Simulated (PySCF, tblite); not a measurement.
# C2H4O, a complex of two parts: NMR shifts, interaction energy, infrared bands, spin-spin couplings and core binding energies

What NMR shifts, interaction energy, infrared bands, spin-spin couplings and core binding energies should one expect for `C` with `[C-]#[O+]`?

Programs: tblite 0.8.0 and PySCF 2.14.0. All values are calculated, for the isolated system unless a continuum is named. Atoms count from 0, parts from 1.

## Step 1: The system as given

7 atoms, charge 0, multiplicity 1; geometry: rigid parts in contact. Parts: 1 = atoms 0–4, `C`, charge 0; 2 = atoms 5–6, `[C-]#[O+]`, charge 0.

## Step 2: Bringing the parts together with GFN2-xTB

What the job is given:

```
{"job": {"kind": "dock", "xc": "GFN2-xTB", "basis": "xTB"}, "charge": 0, "multiplicity": 1, "parts": [{"atoms": "0-4", "charge": 0, "multiplicity": 1}, {"atoms": "5-6", "charge": 0, "multiplicity": 1}]}
C     -0.000068     0.000001     0.000023
H     -0.677774    -0.839915    -0.079318
H     -0.453262     0.873063    -0.451009
H      0.207049     0.199273     1.043396
H      0.924055    -0.232422    -0.513093
C      3.224397     1.666261    -0.166336
O      2.731840     0.975524    -0.908649
```

With the program's defaults for keys left out, this is: GFN2-xTB search for minima from random contacts, gas phase.

Run with:

```console
> OMP_NUM_THREADS=1 python cluster_run.py task.json out
```

The driver reads the jobs from task.json and runs them one after another.

The log of the run:

```text
step      E/eV     max force
  0    -280.17920    0.145
  1    -280.17983    0.161
  2    -280.18381    0.457
  3    -280.18589    0.608
  4    -280.18865    0.245
  5    -280.19211    0.187
  6    -280.19628    0.293
  7    -280.20257    0.260
  8    -280.20645    0.413
  9    -280.20976    0.161
 10    -280.21095    0.214
 11    -280.21174    0.088
 12    -280.21251    0.221
 13    -280.21329    0.075
 14    -280.21356    0.111
 15    -280.21366    0.036
 16    -280.21377    0.045
 17    -280.21399    0.075
 18    -280.21409    0.032
 19    -280.21414    0.033
 20    -280.21415    0.010

distinct minima (kcal/mol above the one taken): 0.00 -0.34 -0.55
by PBE0-D3(BJ)/def2-SVP single points: 0.00 0.91 1.46
binding energy -0.384 kcal/mol
```

Along the way:

```
step  energy from step 0 (eV)  largest force (eV/Å)
   0                   0.0000                0.1452
   1                  -0.0006                0.1611
   2                  -0.0046                0.4566
   3                  -0.0067                0.6078
   4                  -0.0095                0.2450
   5                  -0.0129                0.1861
   6                  -0.0171                0.2923
   7                  -0.0234                0.2597
   8                  -0.0273                0.4133
   9                  -0.0306                0.1612
  10                  -0.0318                0.2136
  11                  -0.0325                0.0881
  12                  -0.0333                0.2205
  13                  -0.0341                0.0752
  14                  -0.0344                0.1109
  15                  -0.0345                0.0368
  16                  -0.0346                0.0450
  17                  -0.0348                0.0746
  18                  -0.0349                0.0322
  19                  -0.0349                0.0330
  20                  -0.0350                0.0099
```

Close pairs (by a distance rule), those that changed most:

```
 bond  before (Å)  after (Å)  change (Å)
C0–H3       1.082      1.082      -0.000
C0–H2       1.082      1.082      -0.000
C0–H1       1.082      1.082      -0.000
C0–H4       1.082      1.082      +0.000
C5–O6       1.127      1.127      -0.000
```

Contacts between the parts in the structure taken on (a selection, picked against the atoms' radii; other short pairs can be missing):

```
  atoms  distance (Å)  kind (by distance and angle)  angle (°)
H4···O6          3.00  beyond van der Waals contact          –
```

Minima and a leading contact of each: 0.00 kcal/mol, H4···O6 3.00 Å (beyond van der Waals contact); -0.34 kcal/mol, H2···C5 2.42 Å (inside the van der Waals sum); -0.55 kcal/mol, H1···C5 2.22 Å (inside the van der Waals sum).

## Step 3: Geometry optimisation at PBE0-D3(BJ)/def2-TZVPD

What the job is given:

```
{"job": {"xc": "PBE0", "basis": "def2-TZVPD", "d3": "d3bj", "grid": 2, "kind": "geom", "shake": 0.01}, "charge": 0, "multiplicity": 1, "parts": [{"atoms": "0-4", "charge": 0, "multiplicity": 1}, {"atoms": "5-6", "charge": 0, "multiplicity": 1}]}
C     -0.095240    -0.093721     0.026635
H     -0.893371    -0.830850     0.023771
H     -0.513532     0.826820    -0.458514
H      0.209110     0.158313     1.036617
H      0.739197    -0.440072    -0.538004
C      3.336484     1.790464    -0.119785
O      3.204208     1.196826    -1.068552
```

The log of the run:

```text
step   0  E = -153.70643115  max force = 0.024527
step   1  E = -153.70769919  max force = 0.002981
step   2  E = -153.70772386  max force = 0.000475
step   3  E = -153.70772709  max force = 0.000185
optimisation converged
```

It took 28 s on 1 thread of Arm Neoverse N1, shared host; peak memory 0.57 GiB.

Relaxation path:

```
step  energy from step 0 (eV)  largest force component (eV/Å)
   0                   0.0000                          1.2612
   1                  -0.0345                          0.1533
   2                  -0.0352                          0.0244
   3                  -0.0353                          0.0095
```

Distances of close pairs at the start and the end, largest changes first:

```
 bond  before (Å)  after (Å)  change (Å)
C0–H2       1.121      1.090      -0.031
C0–H4       1.065      1.090      +0.024
C0–H3       1.085      1.090      +0.005
C5–O6       1.127      1.124      -0.003
C0–H1       1.086      1.090      +0.003
```

The final coordinates are the input of the step that follows.

```
                         at the end point                 value
  point group (found at 0.08 Å tolerance)                    C1
rotational constants (GHz, main isotopes)  43.430, 3.389, 3.208
                        dipole moment (D)                  0.12
```

Contacts at the end point (a selection, picked against the atoms' radii; other short pairs can be missing):

```
  atoms  distance (Å)  kind (by distance and angle)  angle (°)
C0···C5          3.74     at van der Waals distance          –
```

Against the parts relaxed at this level the binding energy is -0.59 kcal/mol, without counterpoise.

## Step 4: NMR shieldings: PBE0/pcSseg-2

What the job is given:

```
{"job": {"kind": "nmr", "xc": "PBE0", "basis": "pcSseg-2"}, "charge": 0, "multiplicity": 1, "parts": [{"atoms": "0-4", "charge": 0, "multiplicity": 1}, {"atoms": "5-6", "charge": 0, "multiplicity": 1}]}
C     -0.106236    -0.075705     0.016888
H     -0.889745    -0.832393     0.044632
H     -0.490577     0.827552    -0.457078
H      0.212582     0.154933     1.033020
H      0.741034    -0.453682    -0.554526
C      3.180233     1.701266    -0.077809
O      3.352104     1.285926    -1.107507
```

Level: GIAO PBE0/pcSseg-2 NMR shielding, non-relativistic, gas phase.

The log of the run:

```text
coarse grid: 5744 points
cycle   1  E = -153.6331204070  dE =  1.842e-02  |g| = 6.099e-01  |ddm| = 1.568e+00
cycle   2  E = -153.3926226359  dE =  2.405e-01  |g| = 1.298e+00  |ddm| = 6.610e-01
cycle   3  E = -153.7015965269  dE = -3.090e-01  |g| = 1.379e-01  |ddm| = 4.554e-01
cycle   4  E = -153.7058731821  dE = -4.277e-03  |g| = 2.480e-02  |ddm| = 7.458e-02
cycle   5  E = -153.7060059744  dE = -1.328e-04  |g| = 3.903e-03  |ddm| = 1.329e-02
cycle   6  E = -153.7060094379  dE = -3.464e-06  |g| = 6.208e-04  |ddm| = 2.955e-03
final grid: 55112 points
cycle   7  E = -153.7053187358  dE = -3.325e-05  |g| = 1.100e-02  |ddm| = 2.136e-02
cycle   8  E = -153.7052526853  dE =  6.605e-05  |g| = 2.217e-02  |ddm| = 1.131e-02
cycle   9  E = -153.7053405661  dE = -8.788e-05  |g| = 1.897e-03  |ddm| = 7.733e-03
cycle  10  E = -153.7053413668  dE = -8.006e-07  |g| = 9.724e-05  |ddm| = 8.878e-04
cycle  11  E = -153.7053413690  dE = -2.250e-09  |g| = 1.717e-05  |ddm| = 5.640e-05
cycle  12  E = -153.7053413691  dE = -5.087e-11  |g| = 3.177e-06  |ddm| = 8.989e-06
converged SCF energy = -153.7053413691

GIAO shielding tensors (ppm)
atom      isotropic    diamagn.    paramagn.     s11        s22        s33       span
  0 C      190.527     246.353     -55.826    189.213    190.138    192.230      3.017
  1 H       31.236      31.009       0.227     27.842     27.938     37.927     10.085
  2 H       31.201      31.897      -0.696     27.655     28.594     37.352      9.697
  3 H       31.225      31.816      -0.591     27.808     28.682     37.185      9.377
  4 H       31.219      32.954      -1.735     27.585     28.729     37.342      9.757
  5 C      -17.120     260.714    -277.834   -163.340   -160.562    272.541    435.881
  6 O      -81.245     394.783    -476.028   -325.993   -325.028    407.286    733.279

== part 1 alone, relaxed ==
coarse grid: 3568 points
cycle   1  E = -40.4548419371  dE = -1.878e-01  |g| = 2.813e-01  |ddm| = 1.166e+00
cycle   2  E = -40.4513617046  dE =  3.480e-03  |g| = 3.056e-01  |ddm| = 3.100e-01
cycle   3  E = -40.4753964682  dE = -2.403e-02  |g| = 1.862e-03  |ddm| = 1.551e-01
cycle   4  E = -40.4753973390  dE = -8.708e-07  |g| = 1.776e-04  |ddm| = 2.492e-03
final grid: 32696 points
cycle   5  E = -40.4756835149  dE = -3.256e-05  |g| = 4.508e-03  |ddm| = 1.302e-02
cycle   6  E = -40.4756826375  dE =  8.774e-07  |g| = 4.869e-03  |ddm| = 4.344e-03
cycle   7  E = -40.4756884445  dE = -5.807e-06  |g| = 3.865e-05  |ddm| = 2.396e-03
cycle   8  E = -40.4756884449  dE = -4.193e-10  |g| = 7.774e-06  |ddm| = 3.864e-05
converged SCF energy = -40.4756884449

GIAO shielding tensors (ppm)
atom      isotropic    diamagn.    paramagn.     s11        s22        s33       span
  0 C      191.666     244.003     -52.337    191.665    191.666    191.667      0.001
  1 H       31.312      29.980       1.333     28.112     28.112     37.713      9.601
  2 H       31.312      29.980       1.332     28.112     28.112     37.713      9.601
  3 H       31.312      29.980       1.332     28.112     28.112     37.713      9.601
  4 H       31.312      29.981       1.331     28.112     28.112     37.713      9.601

== part 2 alone, relaxed ==
coarse grid: 2176 points
cycle   1  E = -113.1777110539  dE =  2.045e-01  |g| = 5.427e-01  |ddm| = 1.044e+00
cycle   2  E = -112.9382577245  dE =  2.395e-01  |g| = 1.267e+00  |ddm| = 5.845e-01
cycle   3  E = -113.2303065334  dE = -2.920e-01  |g| = 2.633e-02  |ddm| = 4.206e-01
cycle   4  E = -113.2304664476  dE = -1.599e-04  |g| = 8.780e-03  |ddm| = 2.712e-02
cycle   5  E = -113.2304840448  dE = -1.760e-05  |g| = 1.523e-03  |ddm| = 7.001e-03
cycle   6  E = -113.2304844155  dE = -3.707e-07  |g| = 1.790e-04  |ddm| = 6.338e-04
final grid: 22416 points
cycle   7  E = -113.2294546888  dE = -1.379e-06  |g| = 9.535e-03  |ddm| = 1.590e-02
cycle   8  E = -113.2293947553  dE =  5.993e-05  |g| = 2.071e-02  |ddm| = 9.976e-03
cycle   9  E = -113.2294706744  dE = -7.592e-05  |g| = 1.075e-04  |ddm| = 6.909e-03
cycle  10  E = -113.2294706762  dE = -1.814e-09  |g| = 1.920e-05  |ddm| = 6.685e-05
cycle  11  E = -113.2294706763  dE = -6.864e-11  |g| = 9.069e-06  |ddm| = 2.106e-05
converged SCF energy = -113.2294706763

GIAO shielding tensors (ppm)
atom      isotropic    diamagn.    paramagn.     s11        s22        s33       span
  0 C      -16.663     260.808    -277.471   -161.546   -161.546    273.104    434.650
  1 O      -80.656     394.440    -475.097   -326.229   -326.229    410.489    736.718
```

Run time: 19 s. Hardware: 1 thread of Arm Neoverse N1, shared host; peak memory 0.6 GiB.

No reference compound was run at this level, so shieldings alone are listed.

```
atoms           environment  σ (ppm)
   C5    carbon bonded to O    -17.1
   C0  carbon bonded to 4 H    190.5
   H2  hydrogen on a carbon    31.20
   H4  hydrogen on a carbon    31.22
   H3  hydrogen on a carbon    31.23
   H1  hydrogen on a carbon    31.24
   O6    oxygen bonded to C    -81.2
```

The run also stored atomic charges by several schemes (e):

```
atoms  Mulliken    IAO  Hirshfeld  ESP fit
   C0     -0.14  -0.61      -0.18    -0.58
   C5      0.11   0.19       0.10    -0.01
   O6     -0.10  -0.19      -0.09     0.00
```

Mayer bond orders: C5–O6 2.42.

Against the parts alone, each relaxed by itself:

```
atom  σ alone (ppm)  σ in the cluster  shift on binding (ppm)
  C0         191.67            190.53                   +1.14
  O6         -80.66            -81.25                   +0.59
  C5         -16.66            -17.12                   +0.46
  H2          31.31             31.20                   +0.11
  H4          31.31             31.22                   +0.09
  H3          31.31             31.23                   +0.09
  H1          31.31             31.24                   +0.08
```

(Part 1 of 4 ends here.)
